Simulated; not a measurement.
**C5H12O (2-methyl-2-butanol) at 3 levels**

Wanted: a comparison of 3 runs (BLYP/6-31G*, PBE0/6-31G*, MP2/6-31G*) of C5H12O (2-methyl-2-butanol). 

The calculation is run with an electronic-structure code.

44 further runs of the same task are left out: 44 set aside as unsound or not needed.

**1. The system as given**

C5H12O: 18 atoms, total charge 0, spin state singlet. As SMILES, `CCC(C)(C)O`. The C1–H8 distance was set to 1.420 Å, away from the relaxed value.

Bond lengths: C1–C2 1.518 Å, C2–C3 1.527 Å, C3–C4 1.523 Å, C3–C5 1.523 Å, C3–O6 1.427 Å, C1–H7 1.092 Å, C1–H9 1.093 Å, C2–H10 1.094 Å, C2–H11 1.094 Å, C4–H12 1.092 Å, C4–H13 1.094 Å, C4–H14 1.092 Å, C5–H15 1.094 Å, C5–H16 1.092 Å, C5–H17 1.092 Å, O6–H18 0.961 Å. Some angles: C1–C2–C3 115.8°, C2–C3–C4 111.7°, C2–C3–C5 111.7°, C2–C3–O6 103.8°, C4–C3–C5 110.7°, C4–C3–O6 109.3°, C5–C3–O6 109.3°, C1–C2–H10 110.0°, C1–C2–H11 110.0°, C3–C2–H10 107.1°. A long bond or contact: C1–H8 1.420 Å.

**2. A single-point energy at BLYP/6-31G(d) (spherical functions) (run 1)**

run.yaml

```yaml
basis:
  gaussian: {orbitals: 6-31G_st_-spherical.json}
crystal:
  periodic: [false, false, false]
  atoms:
    - {symbol: C, position_ang: [0.980638, -0.719283, -1.587996]}
    - {symbol: C, position_ang: [-0.469802, -0.456223, -1.225516]}
    - {symbol: C, position_ang: [-0.701062, 0.358167, 0.044954]}
    - {symbol: C, position_ang: [-0.158982, -0.352943, 1.277224]}
    - {symbol: C, position_ang: [-0.114652, 1.758647, -0.068246]}
    - {symbol: O, position_ang: [-2.122462, 0.447387, 0.138104]}
    - {symbol: H, position_ang: [1.041348, -1.305583, -2.507266]}
    - {symbol: H, position_ang: [1.657420, -1.451730, -0.576690]}
    - {symbol: H, position_ang: [1.534618, 0.206967, -1.757966]}
    - {symbol: H, position_ang: [-0.969902, 0.072267, -2.043086]}
    - {symbol: H, position_ang: [-1.002552, -1.404293, -1.102406]}
    - {symbol: H, position_ang: [-0.593732, -1.351323, 1.359944]}
    - {symbol: H, position_ang: [-0.414012, 0.207427, 2.182124]}
    - {symbol: H, position_ang: [0.928538, -0.445583, 1.246814]}
    - {symbol: H, position_ang: [-0.368202, 2.349417, 0.817544]}
    - {symbol: H, position_ang: [-0.518522, 2.268217, -0.945656]}
    - {symbol: H, position_ang: [0.974308, 1.737707, -0.145356]}
    - {symbol: H, position_ang: [-2.337932, 0.954047, 0.926254]}
total_charge: 0
magnetization: {spin_polarized: false}
hamiltonian: {xc: {name: BLYP}}
accuracy: high
output: {orbitals: {seedname: orbitals}}
```

The basis set 6-31G* is read from a file made from the Basis Set Exchange's data (not shown).

Command:

```
$ dft run run.yaml --threads 1 --pin off --max-ram 3480MiB --events-out events.jsonl --progress --plain --runs-dir runs
```

Standard output:

```text
Warning: RAYON_NUM_THREADS=1 ignored (pool sized by the plan → 1); use --threads N
Functional definition: BLYP
  name "BLYP"
  parameter beta = 0.0042
  parameter a = 0.04918
  parameter b = 0.132
  parameter c = 0.2533
  parameter d = 0.349
  exchange = b88_x(beta = beta)
  correlation = lyp_c(a = a, b = b, c = c, d = d)
2833 factors; integrals over basis functions are off by at most 3.5e-9 eV
mean field evaluation 1: about -7406.0084 eV, gradient 8.4e1 eV
mean field evaluation 2: about -7380.3909 eV, gradient 1.3e2 eV
mean field evaluation 4: about -7422.6526 eV, gradient 8.0e0 eV
mean field evaluation 8: about -7422.7712 eV, gradient 7.8e-1 eV
mean field evaluation 16: about -7422.7725 eV, gradient 2.1e-5 eV
mean field -7422.77248993 eV, -272.7818576692 hartree, gradient 4.7e-8 eV, S^2 0.000000; 0 other end points of the search recorded, 0 dependent functions left out
reference -7422.77254652 eV, -272.7818597486 hartree; 25, 25 occupied and 83, 83 virtual orbitals, 2833 factors
Total energy: -7422.77254652 eV, -272.7818597486 hartree
```

Run time: 15 s. Hardware: 1 thread of Arm Neoverse V1, shared host; peak memory 0.37 GiB.

**3. The energy at PBE0/6-31G(d) (spherical functions) (run 2)**

job.yaml

```yaml
crystal:
  periodic: [false, false, false]
  atoms:
    - symbol: C
      position_ang: [0.980638, -0.719283, -1.587996]
    - symbol: C
      position_ang: [-0.469802, -0.456223, -1.225516]
    - symbol: C
      position_ang: [-0.701062, 0.358167, 0.044954]
    - symbol: C
      position_ang: [-0.158982, -0.352943, 1.277224]
    - symbol: C
      position_ang: [-0.114652, 1.758647, -0.068246]
    - symbol: O
      position_ang: [-2.122462, 0.447387, 0.138104]
    - symbol: H
      position_ang: [1.041348, -1.305583, -2.507266]
    - symbol: H
      position_ang: [1.657420, -1.451730, -0.576690]
    - symbol: H
      position_ang: [1.534618, 0.206967, -1.757966]
    - symbol: H
      position_ang: [-0.969902, 0.072267, -2.043086]
    - symbol: H
      position_ang: [-1.002552, -1.404293, -1.102406]
    - symbol: H
      position_ang: [-0.593732, -1.351323, 1.359944]
    - symbol: H
      position_ang: [-0.414012, 0.207427, 2.182124]
    - symbol: H
      position_ang: [0.928538, -0.445583, 1.246814]
    - symbol: H
      position_ang: [-0.368202, 2.349417, 0.817544]
    - symbol: H
      position_ang: [-0.518522, 2.268217, -0.945656]
    - symbol: H
      position_ang: [0.974308, 1.737707, -0.145356]
    - symbol: H
      position_ang: [-2.337932, 0.954047, 0.926254]
basis:
  gaussian:
    orbitals: 6-31G_st_-spherical.json
hamiltonian:
  xc: {name: PBE0}
accuracy: high
output: {orbitals: {seedname: orbitals}}
```

The basis set 6-31G* is read from a file made from the Basis Set Exchange's data (not shown).

Command:

```
$ dft run job.yaml --threads 1 --pin off --max-ram 3480MiB --events-out events.jsonl --progress --plain --runs-dir runs
```

Standard output:

```text
Warning: RAYON_NUM_THREADS=1 ignored (pool sized by the plan → 1); use --threads N
Functional definition: PBE0
  name "PBE0"
  parameter a = 0.25
  parameter kappa = 0.804
  parameter beta = 0.06672455060314922
  exchange = (1 - a)*pbe_x(kappa = kappa, mu = beta*pi^2/3) + a*exact_x
  correlation = pbe_c(beta = beta)
2833 factors; integrals over basis functions are off by at most 3.5e-9 eV
mean field evaluation 1: about -7408.8076 eV, gradient 6.3e1 eV
mean field evaluation 2: about -7405.9835 eV, gradient 7.1e1 eV
mean field evaluation 4: about -7417.7043 eV, gradient 2.3e0 eV
mean field evaluation 8: about -7418.1682 eV, gradient 3.3e-1 eV
mean field evaluation 16: about -7418.1685 eV, gradient 9.4e-5 eV
mean field -7418.16849722 eV, -272.6126640577 hartree, gradient 6.2e-8 eV, S^2 0.000000; 0 other end points of the search recorded, 0 dependent functions left out
reference -7418.16849930 eV, -272.6126641340 hartree; 25, 25 occupied and 83, 83 virtual orbitals, 2833 factors
Total energy: -7418.16849930 eV, -272.6126641340 hartree
```

Wall time 18 s (1 thread of Arm Neoverse V1, shared host); peak memory 0.48 GiB.

**4. A single-point energy at MP2/6-31G(d) (spherical functions) (run 3)**

input.yaml

```yaml
crystal:
  periodic: [false, false, false]
  atoms:
    - symbol: C
      position_ang: [0.980638, -0.719283, -1.587996]
    - symbol: C
      position_ang: [-0.469802, -0.456223, -1.225516]
    - symbol: C
      position_ang: [-0.701062, 0.358167, 0.044954]
    - symbol: C
      position_ang: [-0.158982, -0.352943, 1.277224]
    - symbol: C
      position_ang: [-0.114652, 1.758647, -0.068246]
    - symbol: O
      position_ang: [-2.122462, 0.447387, 0.138104]
    - symbol: H
      position_ang: [1.041348, -1.305583, -2.507266]
    - symbol: H
      position_ang: [1.657420, -1.451730, -0.576690]
    - symbol: H
      position_ang: [1.534618, 0.206967, -1.757966]
    - symbol: H
      position_ang: [-0.969902, 0.072267, -2.043086]
    - symbol: H
      position_ang: [-1.002552, -1.404293, -1.102406]
    - symbol: H
      position_ang: [-0.593732, -1.351323, 1.359944]
    - symbol: H
      position_ang: [-0.414012, 0.207427, 2.182124]
    - symbol: H
      position_ang: [0.928538, -0.445583, 1.246814]
    - symbol: H
      position_ang: [-0.368202, 2.349417, 0.817544]
    - symbol: H
      position_ang: [-0.518522, 2.268217, -0.945656]
    - symbol: H
      position_ang: [0.974308, 1.737707, -0.145356]
    - symbol: H
      position_ang: [-2.337932, 0.954047, 0.926254]
basis:
  gaussian:
    orbitals: 6-31G_st_-spherical.json
correlation:
  method: mp2
  frozen_orbitals: {C: 1, H: 0, O: 1}
accuracy: high
```

The basis set 6-31G* is read from a file made from the Basis Set Exchange's data (not shown).

Command:

```
$ dft run input.yaml --threads 1 --pin off --max-ram 3480MiB --events-out events.jsonl --progress --plain --runs-dir runs
```

Standard output:

```text
Warning: RAYON_NUM_THREADS=1 ignored (pool sized by the plan → 1); use --threads N
Functional definition: HF
  name "HF"
  exchange = exact_x
  correlation = 0
2833 factors; integrals over basis functions are off by at most 3.5e-9 eV
mean field evaluation 1: about -7374.1395 eV, gradient 3.8e1 eV
mean field evaluation 2: about -7374.1389 eV, gradient 3.8e1 eV
mean field evaluation 4: about -7378.0410 eV, gradient 4.4e0 eV
mean field evaluation 8: about -7378.0925 eV, gradient 1.3e-4 eV
mean field -7378.09253131 eV, -271.1398994748 hartree, gradient 1.8e-8 eV, S^2 0.000000; 0 other end points of the search recorded, 0 dependent functions left out
6 core orbitals not correlated: weight in the atoms' cores, before any rotation towards them, 1.000 or more for the frozen orbitals, at most 0.000 for the correlated occupied ones
reference -7378.09253131 eV, -271.1398994748 hartree; 19, 19 occupied and 83, 83 virtual orbitals, 2833 factors
second order -22.81240932 eV of doubles, -0.00000000 eV of singles
Total energy: -7400.90494063 eV, -271.9782400546 hartree
```

Wall time 8.4 s (1 thread of Arm Neoverse V1, shared host); peak memory 0.4 GiB.

**5. Overview of the runs**

```tsv
run	level	frozen core orbitals	energy (Eh)	HOMO energy (eV)	LUMO energy (eV)	HOMO–LUMO gap (eV)	wall time
1	BLYP/6-31G* (spherical functions)	–	-272.781860	-5.47	0.82	6.29	15 s
2	PBE0/6-31G* (spherical functions)	–	-272.612664	-7.38	1.77	9.15	18 s
3	MP2/6-31G* (spherical functions)	6	-271.978240	–	–	–	8.4 s
```

**6. Outcome**

| quantity | value |
| --- | --- |
| run 3: total energy | -271.97824 Eh |
| run 3: correlation energy (6 core orbitals frozen) | -838.3 mEh |

In words: Totals of different functionals can't be ranked against each other. All runs together took 41 s, the longest 18 s.
